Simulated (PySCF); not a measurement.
# triplet CHNO: levels of theory compared

Wanted: a comparison of 3 runs (UB3LYP/STO-6G, UM06-2X/STO-6G, RPA@PBE/STO-6G) of triplet CHNO. The job is set up through a Python script.

The results are computed with PySCF 2.14.0.

## (1) Starting point

CHNO: 4 atoms, total charge 0, spin state triplet. SMILES of the parent species: `N#CO`. The coordinates come from a PBE0-D4/def2-TZVP relaxation. That shape belongs to the parent species and isn't relaxed for this state.

Bond lengths: N1–C2 1.153 Å, C2–O3 1.290 Å, O3–H4 0.966 Å. Angles: N1–C2–O3 176.9°, C2–O3–H4 110.5°.

## (2) A single-point energy at UB3LYP/STO-6G (run 1)

The input, input.py:

```python
from pyscf import gto, dft

mol = gto.Mole()
mol.atom = [
    ('N', (-1.343020, -0.163260, 0.884430)),
    ('C', (-0.431900, 0.072570, 0.218870)),
    ('O', (0.558270, 0.398850, -0.541130)),
    ('H', (1.216640, -0.308160, -0.562170)),
]
mol.spin = 2
mol.max_memory = 1860
mol.charge = 0
mol.basis = 'sto-6g'
mol.verbose = 3
mol.build()

myscf = dft.UKS(mol, xc='b3lyp')
myscf.grids.level = 5
myscf.conv_tol = 1e-10
myscf.kernel()
if not myscf.converged:
    myscf = myscf.newton().run(myscf.mo_coeff, myscf.mo_occ)

energy = myscf.e_tot
print('E = %.10f Eh' % energy)
```

The run is started by

```bash
$ OMP_NUM_THREADS=1 python input.py
```

The log of the run:

```text
WARN: HOMO 0.0731049298012894 >= LUMO -0.298978368568098

WARN: HOMO 0.096078432827202 >= LUMO -0.112667783920411

WARN: HOMO 0.0514484062086976 >= LUMO -0.122566140379585

WARN: HOMO 0.05591511548175 >= LUMO -0.126900440372268

WARN: HOMO 0.0481752925156721 >= LUMO -0.128895625905986

WARN: HOMO 0.0495977925472455 >= LUMO -0.127017005546045

WARN: HOMO 0.049270333056962 >= LUMO -0.127072237410239

WARN: HOMO 0.0492653707887674 >= LUMO -0.127077851006839

WARN: HOMO 0.0492651937740987 >= LUMO -0.127079914860686

WARN: HOMO 0.0492658514190609 >= LUMO -0.127079551085772

WARN: HOMO 0.0492663715910848 >= LUMO -0.12707930964797

converged SCF energy = -167.704667099441  <S^2> = 2.0045911  2S+1 = 3.0030592
E = -167.7046670994 Eh
```

Wall time 8.1 s (1 thread of Intel Xeon Platinum 8259CL at 2.50GHz (Skylake/Cascade Lake), shared host); peak memory 0.19 GiB.

## (3) The energy at UM06-2X/STO-6G (run 2)

The input, mol.xyz:

```xyz
4

N     -1.343020    -0.163260     0.884430
C     -0.431900     0.072570     0.218870
O      0.558270     0.398850    -0.541130
H      1.216640    -0.308160    -0.562170
```

The input, run.py:

```python
from pyscf import gto, dft

mol = gto.Mole()
mol.atom = 'mol.xyz'
mol.verbose = 3
mol.spin = 2
mol.max_memory = 1860
mol.basis = 'sto-6g'
mol.build()

mf = dft.UKS(mol)
mf.xc = 'm06-2x'
mf.grids.level = 5
mf.conv_tol = 1e-10
mf.kernel()
if not mf.converged:
    mf = mf.newton().run(mf.mo_coeff, mf.mo_occ)

energy = mf.e_tot
print('Final energy', energy)
```

The run is started by

```bash
$ OMP_NUM_THREADS=1 python run.py
```

The log of the run:

```text
WARN: HOMO 0.118239312544215 >= LUMO -0.303771085239286

WARN: HOMO 0.0270611646249612 >= LUMO -0.0654215330795205

WARN: HOMO -0.00405147977491871 >= LUMO -0.0690603146195254

WARN: HOMO -0.00609695512602926 >= LUMO -0.0721280971267599

WARN: HOMO -0.00926975260364227 >= LUMO -0.0714318539922771

WARN: HOMO -0.0082822253016146 >= LUMO -0.0700435401433361

WARN: HOMO -0.00861521804093712 >= LUMO -0.0701655562719865

WARN: HOMO -0.00859148383534847 >= LUMO -0.0701210353491144

WARN: HOMO -0.00859877086762162 >= LUMO -0.0701178733637529

WARN: HOMO -0.00860038674805264 >= LUMO -0.0701133201442619

WARN: HOMO -0.00860130888364186 >= LUMO -0.0701126731581738

WARN: HOMO -0.00860122667450947 >= LUMO -0.0701125077114066

WARN: HOMO -0.00860123931193679 >= LUMO -0.0701125254890822

WARN: HOMO -0.00860104795986283 >= LUMO -0.0701124461859191

WARN: HOMO -0.00860137436601205 >= LUMO -0.0701124476959309

WARN: HOMO -0.00860117431408547 >= LUMO -0.0701124201891479

converged SCF energy = -167.647919961333  <S^2> = 2.0055713  2S+1 = 3.0037119
Final energy -167.64791996133272
```

Wall time 11 s (1 thread of Intel Xeon Platinum 8259CL at 2.50GHz (Skylake/Cascade Lake), shared host); peak memory 0.2 GiB.

## (4) A single-point energy at RPA@PBE/STO-6G (run 3)

The input, start.xyz:

```xyz
4
CHNO
N     -1.343020    -0.163260     0.884430
C     -0.431900     0.072570     0.218870
O      0.558270     0.398850    -0.541130
H      1.216640    -0.308160    -0.562170
```

The input, calc.py:

```python
from pyscf import gto, dft
from pyscf.gw.urpa import URPA

mol = gto.M(
    atom='start.xyz',
    spin=2,
    basis='sto-6g',
    verbose=4,
    max_memory=1860,
)

calc0 = dft.UKS(mol)
calc0.xc = 'pbe'
calc0.grids.level = 5
calc0.conv_tol = 1e-10
calc0.kernel()
if not calc0.converged:
    calc0 = calc0.newton().run(calc0.mo_coeff, calc0.mo_occ)

rpa = URPA(calc0, frozen=3)
rpa.kernel()
e_exx = calc0.to_hf().energy_tot(calc0.make_rdm1())
etot = e_exx + rpa.e_corr
print(f'total energy: {etot:.8f} hartree')
```

The run is started by

```bash
$ OMP_NUM_THREADS=1 python calc.py
```

The log of the run:

```text
PySCF version 2.14.0

[INPUT] num. atoms = 4
[INPUT] num. electrons = 22
[INPUT] charge = 0
[INPUT] spin (= nelec alpha-beta = 2S) = 2
[INPUT] symmetry False subgroup None
[INPUT] Mole.unit = angstrom
[INPUT] Symbol           X                Y                Z      unit          X                Y                Z       unit  Magmom
[INPUT]  1 N     -1.343020000000  -0.163260000000   0.884430000000 AA   -2.537939979813  -0.308516687096   1.671330476349 Bohr   0.0
[INPUT]  2 C     -0.431900000000   0.072570000000   0.218870000000 AA   -0.816172713200   0.137137424860   0.413604356884 Bohr   0.0
[INPUT]  3 O      0.558270000000   0.398850000000  -0.541130000000 AA    1.054977403561   0.753717264783  -1.022587497786 Bohr   0.0
[INPUT]  4 H      1.216640000000  -0.308160000000  -0.562170000000 AA    2.299116392191  -0.582338002546  -1.062347335447 Bohr   0.0

nuclear repulsion = 58.4476714045929
number of shells = 10
number of NR pGTOs = 96
number of NR cGTOs = 16
basis = sto-6g
ecp = {}

[... 49 lines left out ...]
WARN: HOMO 0.102950747241913 >= LUMO -0.140852373241391
[... 12 lines left out ...]
WARN: HOMO 0.101402256941305 >= LUMO -0.165153114377337
[... 17 lines left out ...]
WARN: HOMO 0.0985595782041513 >= LUMO -0.168572657271374
[... 17 lines left out ...]
WARN: HOMO 0.098796330641626 >= LUMO -0.168468748718984
[... 17 lines left out ...]
WARN: HOMO 0.0986435888368908 >= LUMO -0.16844161562624
[... 17 lines left out ...]
WARN: HOMO 0.0986445471702996 >= LUMO -0.168469422250672
[... 20 lines left out ...]
WARN: Even tempered Gaussians are generated as DF auxbasis for  N C O H
[... 10 lines left out ...]
total energy: -167.10489894 hartree
```

Wall time 9 s (1 thread of Intel Xeon Platinum 8259CL at 2.50GHz (Skylake/Cascade Lake), shared host); peak memory 0.19 GiB.

## (5) The series

| run | level | frozen core orbitals | energy (Eh) | dipole moment (D) of the reference | ⟨S²⟩ | wall time |
| --- | --- | --- | --- | --- | --- | --- |
| 1 | UB3LYP/STO-6G | – | -167.704667 | 3.52 | 2.005 | 8.1 s |
| 2 | UM06-2X/STO-6G | – | -167.647920 | 3.54 | 2.006 | 11 s |
| 3 | RPA@PBE/STO-6G | 3 | -167.104899 | 3.37 | 2.003 | 9 s |

## (6) Results

```
                                    quantity          value
                         run 3: total energy  -167.10490 Eh
run 3: dipole moment (PBE Kohn–Sham density)         3.37 D
     run 3: RPA correlation energy (valence)     -286.2 mEh
                                 run 3: ⟨S²⟩          2.003
```

**Reading.** Totals of different functionals can't be ranked against each other. All runs together took 29 s, the longest 11 s.
